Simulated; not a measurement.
Program: an electronic-structure code.

Input:

```yaml
crystal:
  periodic: [false, false, false]
  atoms:
    - { symbol: C, position_ang: [-0.659049, -0.216263, -1.305543] }
    - { symbol: C, position_ang: [0.368375, 0.355648, -0.592118] }
    - { symbol: C, position_ang: [-0.092469, -0.18631, 0.695745] }
    - { symbol: "N", position_ang: [-1.148636, -0.849378, 0.373676] }
    - { symbol: H, position_ang: [1.211767, 0.987638, -0.920981] }
    - { symbol: H, position_ang: [0.320002, -0.091335, 1.749202] }
total_charge: -1
magnetization:
  spin_polarized: true
basis:
  gaussian: { orbitals: def2-mTZVP }
hamiltonian:
  xc: pbe
  dispersion: d4
neb:
  order_check: false
  images: 5
  f_tol: 0.5
  max_iterations: 8
  final_atoms:
    - { symbol: C, position: [-1.78244184, -0.6940587, -2.92686622] }
    - { symbol: C, position: [-1.16096773, -0.46131915, -1.8540829] }
    - { symbol: C, position: [-0.49076549, -0.20985523, -0.69998168] }
    - { symbol: "N", position: [0.09319412, 0.00880288, 0.30810353] }
    - { symbol: H, position: [1.46210024, 0.59033775, 2.28281185] }
    - { symbol: H, position: [1.8788707, 0.76609244, 2.88999642] }
  initial_path: idpp
```

Run as:

```bash
$ dft run input.yaml --threads 2 --pin off --max-ram 3072MiB --backend cpu --events-out ev --progress --plain --runs-dir out
```

What does the program answer?

The program refused the input.

```
Error: 6 input errors — fix all and re-run
  1. invalid value for `neb.final_atoms`: atom 0 takes position alone, and under basis.gaussian position_ang alone
  2. invalid value for `neb.final_atoms`: atom 1 takes position alone, and under basis.gaussian position_ang alone
  3. invalid value for `neb.final_atoms`: atom 2 takes position alone, and under basis.gaussian position_ang alone
  4. invalid value for `neb.final_atoms`: atom 3 takes position alone, and under basis.gaussian position_ang alone
  5. invalid value for `neb.final_atoms`: atom 4 takes position alone, and under basis.gaussian position_ang alone
  6. invalid value for `neb.final_atoms`: atom 5 takes position alone, and under basis.gaussian position_ang alone
```

Run time: the PBE-D4/def2-mTZVP path search behind this (6 atoms in its input) lasted 0.03 s of wall time on 2 threads of Arm Neoverse V2. The host was shared with other jobs. The program was a development build.
